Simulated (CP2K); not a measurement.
# B3LYP/6-31G(d) (spherical functions) run of C2H6Si (SMILES C[Si]C)

Aim: the vertical ionisation energy of C2H6Si at B3LYP/6-31G* (spherical functions), from 2 runs. 

The calculation is run with CP2K 2026.2.

1 further run of the same task is left out (set aside as unsound or not needed). Runs told in other sessions of the task aren't counted.

**1. The molecule**

C2H6Si: 9 atoms, total charge 0, spin state singlet. As SMILES, `C[Si]C`. Geometry: relaxed at PBE0-D4/def2-TZVP.

Bond lengths: C1–Si2 1.896 Å, Si2–C3 1.896 Å, C1–H4 1.102 Å, C1–H5 1.091 Å, C1–H6 1.095 Å, C3–H7 1.095 Å, C3–H8 1.091 Å, C3–H9 1.102 Å. Some angles: C1–Si2–C3 97.8°, Si2–C1–H4 105.3°, Si2–C1–H5 113.7°, Si2–C1–H6 114.0°, Si2–C3–H7 113.9°, Si2–C3–H8 113.7°, Si2–C3–H9 105.3°, H4–C1–H5 107.1°, H4–C1–H6 106.4°, H5–C1–H6 109.8°.

**2. The energy at B3LYP/6-31G(d) (spherical functions)**

Contents of molecule.xyz:

```xyz
9

C     -0.527400     1.047300    -0.805300
Si     0.896800    -0.199700    -0.912800
C      0.601900    -1.069400     0.746000
H     -1.430700     0.480400    -1.082200
H     -0.439700     1.875000    -1.511000
H     -0.703500     1.436700     0.202600
H     -0.455600    -1.193000     1.001000
H      1.117900    -2.026600     0.837300
H      1.028800    -0.397000     1.507100
```

Contents of job.inp:

```
&GLOBAL
 PROJECT job
 RUN_TYPE ENERGY
 PRINT_LEVEL MEDIUM
&END GLOBAL

&FORCE_EVAL
 METHOD QUICKSTEP
 &DFT
  BASIS_SET_FILE_NAME ./6_31gs.basis
  POTENTIAL_FILE_NAME POTENTIAL
  &QS
   METHOD GAPW
   EPS_DEFAULT 1.0E-10
  &END QS
  &MGRID
   CUTOFF 280
   REL_CUTOFF 50
   NGRIDS 4
  &END MGRID
  # cluster boundary conditions
  &POISSON
   PERIODIC NONE
   POISSON_SOLVER MULTIPOLE
  &END POISSON
  &SCF
   SCF_GUESS ATOMIC
   EPS_SCF 1.0E-07
   MAX_SCF 80
   ADDED_MOS 10
   &DIAGONALIZATION
    ALGORITHM STANDARD
   &END DIAGONALIZATION
   &MIXING
    METHOD DIRECT_P_MIXING
    ALPHA 0.4
   &END MIXING
  &END SCF
  # exchange and correlation
  &XC
   &XC_FUNCTIONAL
    &HYB_GGA_XC_B3LYP
    &END HYB_GGA_XC_B3LYP
   &END XC_FUNCTIONAL
   &HF
    FRACTION 0.2
    &SCREENING
     EPS_SCHWARZ 1.0E-10
    &END SCREENING
    &MEMORY
     MAX_MEMORY 1050
    &END MEMORY
   &END HF
  &END XC
  &PRINT
   &MOMENTS
    PERIODIC F
    REFERENCE COM
    MAX_MOMENT 1
   &END MOMENTS
   &MO ON
    ENERGIES T
    OCCUPATION_NUMBERS T
    NDIGITS 6
    &EACH
     QS_SCF 0
    &END EACH
    ADD_LAST NUMERIC
   &END MO
   &LOWDIN ON
   &END LOWDIN
   &HIRSHFELD OFF
   &END HIRSHFELD
  &END PRINT
 &END DFT
 # atoms, cell and kinds
 &SUBSYS
  &CELL
   ABC 9.5 10.9 10
   PERIODIC NONE
  &END CELL
  &TOPOLOGY
   COORD_FILE_NAME molecule.xyz
   COORD_FILE_FORMAT XYZ
   &CENTER_COORDINATES
   &END CENTER_COORDINATES
  &END TOPOLOGY
  &KIND C
   BASIS_SET 6-31Gs
   POTENTIAL ALL
   LEBEDEV_GRID 194
   RADIAL_GRID 100
  &END KIND
  &KIND Si
   BASIS_SET 6-31Gs
   POTENTIAL ALL
   LEBEDEV_GRID 194
   RADIAL_GRID 100
  &END KIND
  &KIND H
   BASIS_SET 6-31Gs
   POTENTIAL ALL
   LEBEDEV_GRID 194
   RADIAL_GRID 100
  &END KIND
 &END SUBSYS
&END FORCE_EVAL
```

Started as:

```
$ OMP_NUM_THREADS=1 cp2k.psmp job.inp > job.out
```

Output, cut to the lines that bear on the results:

```text
CP2K| version string:                                       CP2K version 2026.2
[...]
 GLOBAL| Method name                                                        CP2K
[...]
 GLOBAL| Run type                                                         ENERGY
[...]
 DFT| Spin restricted Kohn-Sham (RKS) calculation                            RKS
 DFT| Multiplicity                                                             1
[...]
 DFT| Charge                                                                   0
[...]
 FUNCTIONAL| HYB_GGA_XC_B3LYP:
[...]
 QS| Method:                                                                GAPW
[...]
 QS| Density cutoff [a.u.]:                                                140.0
[...]
 QS| Relative density cutoff [a.u.]:                                        25.0
[...]
                             - Atoms:                                          9
[...]
                             - Spherical basis functions:                     58
[...]
 Number of electrons:                                                         32
[...]
     1 P_Mix/Diag. 0.40E+00    3.7     0.45584451      -369.5153557059 -3.70E+02
[...]
    13 DIIS/Diag.  0.56E-07    1.5     0.00000004      -369.2660572495 -1.59E-12
  *** SCF run converged in    13 steps ***
[...]
  Overlap energy of the core charge distribution:               0.00000455284465
  Self energy of the core charge distribution:               -192.34874423604634
  Core Hamiltonian energy:                                   -173.43297787031184
  Hartree energy:                                              61.33327908598105
  Exchange-correlation energy:                                 -9.52151955302982
  Hartree-Fock Exchange energy:                                -6.56654699126361
[...]
                     Mulliken Population Analysis
 #  Atom  Element  Kind  Atomic population                           Net charge
       1     C        1          6.693063                             -0.693063
       2     Si       2         13.611618                              0.388382
       3     C        1          6.692705                             -0.692705
       4     H        3          0.832193                              0.167807
       5     H        3          0.832605                              0.167395
       6     H        3          0.836402                              0.163598
       7     H        3          0.835522                              0.164478
       8     H        3          0.832735                              0.167265
       9     H        3          0.833156                              0.166844
 # Total charge                             32.000000                  0.000000
[...]
  Dipole moment [Debye]
    X= -0.1122660E+01 Y=  0.2374000E+00 Z=  0.1137043E+01  Total=      1.6154231
 ENERGY| Total FORCE_EVAL ( QS ) energy [hartree]           -369.266057249548680
[...]
```

Run time: 23 s. Hardware: 1 thread of Arm Neoverse V1, shared host; peak memory 0.61 GiB.

**3. The doublet cation**

Contents of mol.inp:

```
&GLOBAL
  PROJECT mol
  RUN_TYPE ENERGY
  PRINT_LEVEL MEDIUM
&END GLOBAL
&FORCE_EVAL
  METHOD Quickstep
  &DFT
    BASIS_SET_FILE_NAME ./6_31gs.basis
    POTENTIAL_FILE_NAME POTENTIAL
    CHARGE 1
    MULTIPLICITY 2
    UKS T
    # Quickstep
    &QS
      METHOD GAPW
      EPS_DEFAULT 1.0E-10
    &END QS
    # plane-wave cutoff in Ry
    &MGRID
      CUTOFF 280
      REL_CUTOFF 50
      NGRIDS 4
    &END MGRID
    # cluster boundary conditions
    &POISSON
      PERIODIC NONE
      POISSON_SOLVER MULTIPOLE
    &END POISSON
    # self-consistent field
    &SCF
      SCF_GUESS ATOMIC
      EPS_SCF 1.0E-06
      MAX_SCF 60
      ADDED_MOS 3
      &DIAGONALIZATION
        ALGORITHM STANDARD
      &END DIAGONALIZATION
      &MIXING
        METHOD DIRECT_P_MIXING
        ALPHA 0.4
      &END MIXING
    &END SCF
    # exchange and correlation
    &XC
      &XC_FUNCTIONAL
        &HYB_GGA_XC_B3LYP
        &END HYB_GGA_XC_B3LYP
      &END XC_FUNCTIONAL
      # exact exchange
      &HF
        FRACTION 0.2
        &SCREENING
          EPS_SCHWARZ 1.0E-10
        &END SCREENING
        &MEMORY
          MAX_MEMORY 1050
        &END MEMORY
      &END HF
    &END XC
    # extra output
    &PRINT
      &MOMENTS
        PERIODIC F
        REFERENCE COM
        MAX_MOMENT 1
      &END MOMENTS
      &MO ON
        ENERGIES T
        OCCUPATION_NUMBERS T
        NDIGITS 6
        &EACH
          QS_SCF 0
        &END EACH
        ADD_LAST NUMERIC
      &END MO
      &LOWDIN ON
      &END LOWDIN
      &HIRSHFELD OFF
      &END HIRSHFELD
    &END PRINT
  &END DFT
  # structure
  &SUBSYS
    # vacuum box
    &CELL
      ABC 9.5 10.9 10
      PERIODIC NONE
    &END CELL
    &COORD
      C     -0.527400     1.047300    -0.805300
      Si     0.896800    -0.199700    -0.912800
      C      0.601900    -1.069400     0.746000
      H     -1.430700     0.480400    -1.082200
      H     -0.439700     1.875000    -1.511000
      H     -0.703500     1.436700     0.202600
      H     -0.455600    -1.193000     1.001000
      H      1.117900    -2.026600     0.837300
      H      1.028800    -0.397000     1.507100
    &END COORD
    &TOPOLOGY
      &CENTER_COORDINATES
      &END CENTER_COORDINATES
    &END TOPOLOGY
    &KIND C
      BASIS_SET 6-31Gs
      POTENTIAL ALL
      LEBEDEV_GRID 194
      RADIAL_GRID 100
    &END KIND
    &KIND Si
      BASIS_SET 6-31Gs
      POTENTIAL ALL
      LEBEDEV_GRID 194
      RADIAL_GRID 100
    &END KIND
    &KIND H
      BASIS_SET 6-31Gs
      POTENTIAL ALL
      LEBEDEV_GRID 194
      RADIAL_GRID 100
    &END KIND
  &END SUBSYS
&END FORCE_EVAL
```

Started as:

```
$ OMP_NUM_THREADS=1 cp2k.psmp -i mol.inp -o mol.out
```

Output, cut to the lines that bear on the results:

```text
CP2K| version string:                                       CP2K version 2026.2
[...]
 GLOBAL| Method name                                                        CP2K
[...]
 GLOBAL| Run type                                                         ENERGY
[...]
 DFT| Spin unrestricted (spin-polarized) Kohn-Sham calculation               UKS
 DFT| Multiplicity                                                             2
[...]
 DFT| Charge                                                                   1
[...]
 FUNCTIONAL| HYB_GGA_XC_B3LYP:
[...]
 QS| Method:                                                                GAPW
[...]
 QS| Density cutoff [a.u.]:                                                140.0
[...]
 QS| Relative density cutoff [a.u.]:                                        25.0
[...]
                             - Atoms:                                          9
[...]
                             - Spherical basis functions:                     58
[...]
 Number of electrons:                                                         16
[...]
     1 P_Mix/Diag. 0.40E+00    4.7     0.28319746      -362.4872437655 -3.62E+02
[...]
    14 DIIS/Diag.  0.59E-06    2.7     0.00000080      -368.9707226540 -6.82E-12
  *** SCF run converged in    14 steps ***
[...]
  Overlap energy of the core charge distribution:               0.00000455284465
  Self energy of the core charge distribution:               -192.34874423604634
  Core Hamiltonian energy:                                   -173.73694466840769
  Hartree energy:                                              61.67222447274667
  Exchange-correlation energy:                                 -9.28282120769599
  Hartree-Fock Exchange energy:                                -6.51255444874931
[...]
  Ideal and single determinant S**2 :                    0.750000       0.752287
[...]
  Dipole moment [Debye]
    X=  0.4060988E+00 Y= -0.9904786E-01 Z= -0.4333429E+00  Total=      0.6020903
 ENERGY| Total FORCE_EVAL ( QS ) energy [hartree]           -368.970722653964970
[...]
```

Run time: 41 s. Hardware: 1 thread of Arm Neoverse V1, shared host; peak memory 0.75 GiB.

**4. Results**

At B3LYP/6-31G* (spherical functions):

```
                                          quantity          value
                      singlet C2H6Si: total energy  -369.26606 Eh
                     singlet C2H6Si: dipole moment         1.62 D
                       singlet C2H6Si: HOMO energy       -5.57 eV
                       singlet C2H6Si: LUMO energy       -2.09 eV
                     singlet C2H6Si: HOMO–LUMO gap        3.48 eV
                      doublet cation: total energy  -368.97072 Eh
doublet cation: HOMO energy (highest over α and β)      -13.43 eV
 doublet cation: LUMO energy (lowest over α and β)      -10.45 eV
                              doublet cation: ⟨S²⟩          0.752
vertical ionisation energy (to the doublet cation)       8.036 eV
```

**Reading.** Removing an electron at fixed nuclei costs 8.04 eV (775 kJ/mol). The negative HOMO energy of the first species, 5.57 eV, lies 2.47 eV below that difference.
